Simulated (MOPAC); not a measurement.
# C3H9PS (trimethylphosphine sulfide) at AM1

Aim: the vertical ionisation energy of C3H9PS (trimethylphosphine sulfide) at AM1, from 2 runs. 

The results are computed with MOPAC 23.2.5.

1 further run of the same task is left out (set aside as unsound or not needed).

## 1. The system as given

The species is C3H9PS (14 atoms), meant as a singlet with charge 0. As SMILES, `CP(C)(C)=S`. Geometry: optimised at AM1.

Bond lengths: C1–P2 1.624 Å, P2–C3 1.624 Å, P2–C4 1.624 Å, P2–S5 1.859 Å, C1–H6 1.122 Å, C1–H7 1.118 Å, C1–H8 1.122 Å, C3–H9 1.122 Å, C3–H10 1.122 Å, C3–H11 1.118 Å, C4–H12 1.118 Å, C4–H13 1.122 Å, C4–H14 1.122 Å. Some angles: C1–P2–C3 106.1°, C1–P2–C4 106.1°, C1–P2–S5 112.6°, C3–P2–C4 106.1°, C3–P2–S5 112.6°, C4–P2–S5 112.6°, P2–C1–H6 113.1°, P2–C1–H7 114.5°, P2–C1–H8 113.1°, P2–C3–H9 113.1°.

## 2. Vibrational wavenumbers at AM1

mol.mop reads:

```
AM1 THERMO(200,600,200) FORCE AUX(PRECISION=9) THREADS=1
C3H9PS frequencies

C     -1.432460 +1     0.441649 +1     0.121134 +1
P      0.134918 +1     0.411345 +1    -0.302249 +1
C      0.976187 +1     0.351917 +1     1.085373 +1
C      0.375807 +1    -1.016209 +1    -1.037661 +1
S      0.616128 +1     1.856180 +1    -1.369185 +1
H     -1.719416 +1     1.372038 +1     0.679484 +1
H     -1.754350 +1    -0.409673 +1     0.771011 +1
H     -2.126870 +1     0.426751 +1    -0.760447 +1
H      0.859318 +1     1.276685 +1     1.710609 +1
H      2.083862 +1     0.268401 +1     0.925249 +1
H      0.704862 +1    -0.500446 +1     1.756594 +1
H      0.092766 +1    -1.907760 +1    -0.424691 +1
H      1.444834 +1    -1.182782 +1    -1.336028 +1
H     -0.195167 +1    -1.117853 +1    -1.998580 +1
```

Run with:

```bash
mopac mol.mop
```

mol.out:

```text
MOPAC v23.2.5
AM1 CALCULATION RESULTS
[...]
           Empirical Formula: C3 H9 P S  =    14 atoms
      MOLECULAR POINT GROUP   :   C3v
[...]
 DIPOLE           X         Y         Z       TOTAL
 POINT-CHG.    -3.048     4.052     6.079     7.916
 HYBRID        -0.604     0.803     1.206     1.569
 SUM           -3.651     4.855     7.284     9.485
          GRADIENT NORM =   0.04206
[...]
          ZERO POINT ENERGY      73.129 KCAL/MOL
[...]
 FREQUENCY           107.17         C  4 -- H 12         +11.4% (324.0%)      0.0%
[...]
 FREQUENCY           127.40         C  4 -- H 12         +19.6% (353.7%)      0.0%
[...]
 FREQUENCY          3039.81         C  4 -- H 12         +36.1% ( 62.0%)     98.9%
[...]
 FREQUENCY          3042.61         C  3 -- H 11         +19.9% ( 45.9%)     98.8%
[...]
 FREQUENCY          3157.42         C  4 -- H 12         +26.5% ( 49.5%)     97.3%
[...]
 FREQUENCY          3162.53         C  4 -- H 12         +13.3% ( 35.0%)     96.8%
[...]
   TEMP. (K)   PARTITION FUNCTION   H.O.F.    ENTHALPY  HEAT CAPACITY ENTROPY
                                   KCAL/MOL   CAL/MOLE    CAL/K/MOL  CAL/K/MOL
 298.00  VIB.     0.6620D+02                  3108.1948    20.1763    18.7618
         ROT.     0.5184D+05                   888.2803     2.9808    24.5537
         INT.     0.3431D+07                  3996.4751    23.1571    43.3154
         TRA.     0.1087D+28                  1480.4672     4.9680    39.9490
         TOT.                      -29.033    5476.9422    28.1251    83.2644
 200.00  VIB.     0.1155D+02                  1430.3844    14.1994    12.0135
         ROT.     0.2850D+05                   596.1613     2.9808    23.3650
[...]
           FORCE CONSTANT IN CARTESIAN COORDINATES (Millidynes/A)
    ATOM   CHEMICAL       X               Y               Z
   NUMBER   SYMBOL  FORCE CONSTANT  FORCE CONSTANT  FORCE CONSTANT
      1       C        8.697313        7.688536        7.744734
      2       P        9.117646        9.038785        8.811131
      3       C        7.779251        8.606662        7.744669
      4       C        7.779269        7.883744        8.467569
      5       S        0.903850        1.354927        2.657092
      6       H        1.387108        1.344295        3.813507
      7       H        1.474144        1.819868        3.319904
      8       H        1.387017        4.528801        0.629091
      9       H        0.974600        1.757055        3.813254
     10       H        5.159914        0.755741        0.629254
[...]
 * JOB ENDED NORMALLY *
[...]
```

It took 0.22 s on 1 thread of Arm Neoverse N1, shared host.

## 3. The doublet cation: the energy at AM1

mol.mop reads:

```
AM1 1SCF DISP CHARGE=1 UHF AUX(PRECISION=9) THREADS=1
C3H9PS energy

C -1.432460 1 0.441649 1 0.121134 1
P 0.134918 1 0.411345 1 -0.302249 1
C 0.976187 1 0.351917 1 1.085373 1
C 0.375807 1 -1.016209 1 -1.037661 1
S 0.616128 1 1.856180 1 -1.369185 1
H -1.719416 1 1.372038 1 0.679484 1
H -1.754350 1 -0.409673 1 0.771011 1
H -2.126870 1 0.426751 1 -0.760447 1
H 0.859318 1 1.276685 1 1.710609 1
H 2.083862 1 0.268401 1 0.925249 1
H 0.704862 1 -0.500446 1 1.756594 1
H 0.092766 1 -1.907760 1 -0.424691 1
H 1.444834 1 -1.182782 1 -1.336028 1
H -0.195167 1 -1.117853 1 -1.998580 1
```

Run with:

```bash
mopac mol.mop
```

mol.out, cut to the lines that bear on the results:

```text
MOPAC v23.2.5
AM1 CALCULATION RESULTS
[...]
           Empirical Formula: C3 H9 P S  =    14 atoms
      MOLECULAR POINT GROUP   :   C3v
[...]
     SCF FIELD WAS ACHIEVED
[...]
                              SUM =        179.52464 KCAL/MOL = FINAL HEAT OF FORMATION
          TOTAL ENERGY            =       -822.12141 EV
          ELECTRONIC ENERGY       =      -3341.44041 EV
          CORE-CORE REPULSION     =       2519.31899 EV
          COSMO AREA              =        137.29 SQUARE ANGSTROMS
          COSMO VOLUME            =        134.43 CUBIC ANGSTROMS
          IONIZATION POTENTIAL    =         15.250170 EV
          ALPHA SOMO LUMO (EV)    =        -16.367 -6.115
          BETA  SOMO LUMO (EV)    =        -15.250 -8.746
          NO. OF ALPHA ELECTRONS  =         16
          NO. OF BETA  ELECTRONS  =         15
          MOLECULAR WEIGHT        =        108.1379         POINT GROUP:  C3v
[...]
                             CARTESIAN COORDINATES
   1    C       -1.432460000     0.441649000     0.121134000
[...]
              NET ATOMIC CHARGES AND DIPOLE CONTRIBUTIONS
  ATOM NO.   TYPE          CHARGE      No. of ELECS.   s-Pop       p-Pop
    1          C          -1.048001        5.0480     1.32943     3.71857
    2          P           2.836011        2.1640     0.79000     1.37399
    3          C          -1.048825        5.0488     1.32983     3.71899
    4          C          -1.054394        5.0544     1.33276     3.72163
    5          S          -0.446057        6.4461     1.98695     4.45911
    6          H           0.193877        0.8061     0.80612
    7          H           0.207153        0.7928     0.79285
    8          H           0.189115        0.8109     0.81088
    9          H           0.194234        0.8058     0.80577
   10          H           0.188762        0.8112     0.81124
   11          H           0.206175        0.7938     0.79382
   12          H           0.199046        0.8010     0.80095
[...]
 DIPOLE           X         Y         Z       TOTAL
 POINT-CHG.    -0.740    -1.977     1.620     2.661
 HYBRID        -0.331    -1.041     0.737     1.318
 SUM           -1.071    -3.018     2.357     3.976
[...]
                    (S**2)  =    0.757886
[...]
 * JOB ENDED NORMALLY *
[...]
```

It took 0.04 s on 1 thread of Arm Neoverse N1, shared host.

## 4. Outcome

At AM1:

| quantity | value |
| --- | --- |
| run 2, AM1: heat of formation | -29.0 kcal/mol |
| run 2, AM1: lowest harmonic wavenumber | 107 cm⁻¹ |
| run 2, AM1: highest harmonic wavenumber | 3163 cm⁻¹ |
| run 2, AM1: zero-point energy | 306.0 kJ/mol |
| doublet cation: total energy | -30.21240 Eh |
| doublet cation: HOMO energy (over α and β) | -15.25 eV |
| doublet cation: LUMO energy (over α and β) | -8.75 eV |
| doublet cation: heat of formation | 179.5 kcal/mol |
| doublet cation: ⟨S²⟩ | 0.758 |
| vertical ionisation energy (to the doublet cation) | 9.044 eV |

The vertical ionisation energy comes to 9.04 eV (873 kJ/mol). All 36 modes (run 2, AM1) are real, so the shape is a minimum at this level.
